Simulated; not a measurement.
The first iterations of a band of C$_{3}$H$_{6}$OS (11 atoms, charge 0, multiplicity 1).

Method: RKS PBE/def2-SVP.

| Quantity | Value |
| --- | --- |
| movable images | 7 |
| climbing image | yes |
| spring | 5.0 eV/Å² |
| optimiser | quadratic models (default) |
| start path | through a guess of the saddle point |
| force threshold | 0.03 eV/Å |
| iteration limit | 60 |
| end points | relaxed |

First end point:

```xyz
11
Properties=species:S:1:pos:R:3
C -1.022 -0.917 0.099
C 0.088 0.088 0.294
O 0.844 -0.244 1.405
C 0.734 0.738 -0.880
S -0.331 1.907 0.059
H -1.665 -0.953 0.999
H -0.581 -1.925 -0.048
H -1.641 -0.658 -0.779
H 1.439 0.510 1.588
H 1.823 0.920 -0.825
H 0.378 0.477 -1.893
```

Last end point:

```xyz
11
Properties=species:S:1:pos:R:3
C -1.029 -0.953 0.301
C 0.229 -0.159 0.457
O 0.985 -0.610 1.498
C 0.619 0.896 -0.313
S -0.393 1.636 -1.564
H -1.683 -0.819 1.188
H -0.786 -2.033 0.241
H -1.577 -0.637 -0.605
H 1.783 -0.050 1.559
H 1.577 1.397 -0.078
H 0.341 1.276 -2.663
```

| iteration | highest image above the first end (eV) | largest band force component (eV/Å) |
| --- | --- | --- |
| 1 | 6.925 | 13.491 |
| 2 | 4.397 | 5.122 |
| 3 | 3.740 | 2.989 |
| 4 | 3.506 | 6.732 |
| 5 | 3.011 | 2.004 |
| 6 | 3.050 | 1.159 |
| 7 | 2.942 | 0.995 |
| 8 | 2.875 | 3.028 |

Q: Does the band converge within its limit, and where does its top end?

A: It converged. It ended after 25 iterations with the highest image 1.512 eV above the first end. A vibrational analysis at the climbing image gives one clearly imaginary mode, 434i cm⁻¹: a first-order saddle point. The orbitals stay closed-shell, which can raise the energy where a bond breaks towards radicals; this wasn't checked here.

The run took 9.3 min on 2 threads of Arm Neoverse N1, with other jobs on the host, peak memory 0.15 GiB.
